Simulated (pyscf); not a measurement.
## Multi-bond step: HS–GeH₃ + HCl -> H₂S + GeH₂ [singlet] + HCl

Gas phase, singlet surface, charge 0. Bonds broken: S1–Ge2, Ge2–H4, Cl7–H8. Bonds formed: S1–H8, H4–Cl7. PySCF, gas phase, ωB97X-D3(BJ)/def2-SVP geometries. Correlated levels are frozen-core, on RHF or UHF. ΔMP2 is the change of the MP2 total energy from the triple- to the quadruple-zeta basis.

Transition state (Å):

```xyz
8

S     -0.0511    -0.7604    -0.2735
Ge    -1.8669     0.8427    -0.0023
H     -0.8185    -1.8683    -0.2411
H     -1.8734     0.7907    -1.7768
H     -2.7135    -0.0035     0.9861
H     -1.1078     1.8286     0.9225
Cl    -1.2601     0.2170    -3.1590
H     -0.2630    -0.5487    -1.6646
```

One imaginary mode, 1018i cm⁻¹; descent along it reached the two sides named, in the forms told below.

```
bond    change  reactant side (Å)  saddle  product side
------  ------  -----------------  ------  ------------
S1–Ge2  breaks              2.238   2.437         2.552
Ge2–H4  breaks              1.529   1.775         2.385
Cl7–H8  breaks              1.300   1.953         2.497
S1–H8    forms              2.392   1.423         1.355
H4–Cl7   forms                3.2   1.617         1.321
```

Electronic energies relative to the separated reactants (kcal/mol):

```
level                             barrier  reaction energy  reverse barrier
--------------------------------  -------  ---------------  ---------------
ωB97X-D3(BJ)/def2-TZVP               34.1            +55.3            -21.2
PBE/def2-TZVP                        21.6            +49.3            -27.7
r²SCAN/def2-TZVP                     25.8            +54.2            -28.4
B3LYP-D3(BJ)/def2-TZVP               26.6            +47.5            -20.9
PBE0-D3(BJ)/def2-TZVP                26.7            +53.1            -26.4
M06-2X/def2-TZVP                     33.9            +50.6            -16.7
ωB97M-D3(BJ)/def2-TZVP               33.6            +47.5            -13.9
HF/def2-TZVP                         54.2            +45.8              8.4
MP2/def2-QZVPP                       33.4            +55.1            -21.7
CCSD/def2-TZVPP                      40.7            +50.1             -9.4
CCSD(T)/def2-TZVPP                   37.3            +51.3            -14.0
CCSD(T)/def2-TZVPP + ΔMP2(QZVPP)     35.4            +50.8            -15.4
```

With CCSD(T)/def2-TZVPP + ΔMP2(QZVPP) energies and thermal terms (ideal gas, 1 atm, RRHO with modes under 100 cm⁻¹ raised to 100, one conformer, R ln 2 for chiral ones without a mode under 150 cm⁻¹), in kcal/mol:

```json
[
 {"T (K)": "298", "ΔH‡": "33.5", "ΔG‡": "43.4", "ΔH": "+48.1", "ΔG": "+38.1"},
 {"T (K)": "600", "ΔH‡": "33.6", "ΔG‡": "53.3", "ΔH": "+47.8", "ΔG": "+28.1"},
 {"T (K)": "900", "ΔH‡": "34.1", "ΔG‡": "63.0", "ΔH": "+46.8", "ΔG": "+18.4"},
 {"T (K)": "1200", "ΔH‡": "34.7", "ΔG‡": "72.6", "ΔH": "+45.8", "ΔG": "+9.1"}
]
```

On the reactant side the descent ends in a complex (not fully relaxed), 4.9 kcal/mol under the separated species and 38.9 kcal/mol under the saddle at ωB97X-D3(BJ)/def2-TZVP. On the product side the descent ends in an adduct with a Ge–S contact, 26.3 kcal/mol under the separated species and 5.1 kcal/mol under the saddle at ωB97X-D3(BJ)/def2-TZVP. At ωB97X-D3(BJ)/def2-TZVP, B3LYP-D3(BJ), PBE0-D3(BJ), M06-2X, ωB97M-D3(BJ)/def2-TZVP, MP2, CCSD, CCSD(T), CCSD(T) the saddle lies under the separated products, which points to a path from their complex (located at ωB97X-D3(BJ) alone), and parting the products costs more than the saddle. At PBE and r²SCAN this geometry lies under the separated products too; as the adduct was located at ωB97X-D3(BJ) alone, these single points don't tell whether a reverse barrier from it remains. What is counted as broken (Ge–S) persists as a longer contact in the product adduct; parting that adduct is a step of its own. The same reactants have a lower exit, to H₂S + Cl–GeH₃ (barrier +26.6 kcal/mol at ωB97M-D3(BJ)/def2-TZVP, against +33.6 kcal/mol here). This is the saddle that the search found; another between the same sides may lie lower. The CCSD(T) − MP2 part came from the unnamed code, without density fitting, on the same reference. The frozen core leaves the outer d or s,p core shells of the metals and heavy elements correlated in the MP2 and CC values, and def2-TZVPP describes them poorly, which can shift differences by a few kcal/mol. Elements up to Kr have no core potential and no relativistic terms here.
